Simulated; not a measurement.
`CCl` + `CCF` → `CC(C)F` + HCl  (formal exchange of groups at a C–Cl bond)

Program: an electronic-structure code. Geometries: PBE0-D4/def2-TZVP. ΔE: electronic, gas phase. CBS: MP2 limit from def2 TZ/QZ plus the TZ coupled-cluster correction, frozen cores. This one scheme is used for every species. Functionals use def2-TZVPP. B3LYP here is the variant with VWN-RPA as its local correlation; programs differ in this. HSE06 is defined as in plane-wave codes.

`CCl`:

Cartesian coordinates in Å:
```
C 0.024 0.040 0.138
Cl -0.264 -0.442 -1.543
H 0.065 -0.855 0.755
H -0.793 0.682 0.461
H 0.968 0.577 0.189
```

`CCF`:

```xyz
8

C     0.438    0.000    0.633
C    -0.429    0.071   -0.593
F    -0.517   -1.178   -1.188
H     0.505    0.986    1.098
H     1.447   -0.328    0.375
H     0.021   -0.698    1.362
H    -0.018    0.759   -1.338
H    -1.447    0.388   -0.348
```

`CC(C)F`:

Cartesian coordinates in Å:
```
C 0.673 0.818 0.732
C 0.313 0.004 -0.485
C -0.977 -0.764 -0.345
F 1.342 -0.909 -0.722
H 1.636 1.312 0.591
H -0.084 1.583 0.914
H 0.736 0.176 1.613
H 0.273 0.649 -1.371
H -0.934 -1.425 0.524
H -1.162 -1.369 -1.234
H -1.816 -0.076 -0.215
```

HCl:

Z-matrix (Å, degrees):
```
Cl
H 1 1.279
```

```tsv
level	ΔE (kJ/mol)	difference from CCSD(T)/CBS
LDA (SPW92)	-51.6	-6.8
PBE-D4	-39.4	5.4
revPBE-D4	-39.1	5.7
BLYP-D4	-36.5	8.3
r2SCAN-D4	-43.7	1.1
B97M-V	-46.0	-1.2
PBE0-D4	-41.5	3.3
B3LYP-D4	-38.7	6.1
r2SCANh-D4	-43.9	0.9
r2SCAN0-D4	-44.2	0.6
HSE06-D4	-41.1	3.7
BHLYP-D4	-40.5	4.3
CAM-B3LYP-D4	-42.9	1.9
ωB97X-V	-42.0	2.8
ωB97M-V	-43.7	1.1
PBE-QIDH	-43.9	0.9
PBE	-36.8	8.0
revPBE	-31.5	13.3
r2SCAN	-42.9	1.9
PBE0	-39.3	5.5
B3LYP	-34.8	10.0
r2SCANh	-43.1	1.7
r2SCAN0	-43.3	1.5
HSE06	-39.1	5.7
BHLYP	-38.0	6.8
CAM-B3LYP	-40.6	4.2
LC-ωPBE	-42.9	1.9
RPA@PBE/def2-TZVPP	-43.4	1.4
HF/def2-SVP	-44.5	0.3
MP2/def2-SVP	-58.8	-14.0
CCSD/def2-SVP	-56.5	-11.7
HF/def2-TZVPP	-34.7	10.1
MP2/def2-TZVPP	-47.1	-2.3
SCS-MP2/def2-TZVPP	-42.9	1.9
HF/def2-QZVPP	-34.3	10.5
MP2/def2-QZVPP	-45.9	-1.1
SCS-MP2/def2-QZVPP	-41.8	3.0
HF/CBS(def2)	-34.2	10.6
MP2/CBS(def2)	-45.3	-0.5
CCSD/CBS(def2)	-44.4	0.4
CCSD(T)/CBS	-44.8	0
```

Largest T1 diagnostic among the species: 0.010.

In def2-TZVPP, CCSD(T) changes the Hartree–Fock value by −11.9 kJ/mol (the triples alone add −0.5 kJ/mol) and MP2 changes it by −12.4 kJ/mol. At CCSD(T), def2-SVP lies −12.5 kJ/mol from the extrapolated value and def2-TZVPP −1.7 kJ/mol. The D4 term adds −3.9 kJ/mol with B3LYP and −2.3 kJ/mol with PBE0; it sums over pairs of atoms, weighted by their polarisabilities, and B3LYP, whose exchange is more repulsive, gets the larger term.

CCSD(T)/CBS has its own doubt, a few kJ/mol and more with outer-core shells, so smaller differences from it don't rank the levels.

Wall times of runs on species here (2 to 11 atoms): CCSD(T)/def2-SVP single point (4 runs), 0.1 to 3.5 s each; PBE0-D4/def2-TZVPP single point (4 runs), 0.2 to 2.5 s each; B3LYP-D4/def2-TZVPP single point (4 runs), 0.25 to 3.8 s each; r2SCAN-D4/def2-TZVPP single point (4 runs), 0.6 to 4.1 s each; CCSD(T)/def2-TZVPP single point (4 runs), 0.25 to 69 s each; PBE0-D4/def2-TZVP vibrational analysis (4 runs), 1.5 s to 2 min each. They ran on 2 threads (processor not recorded). The program was a development build.
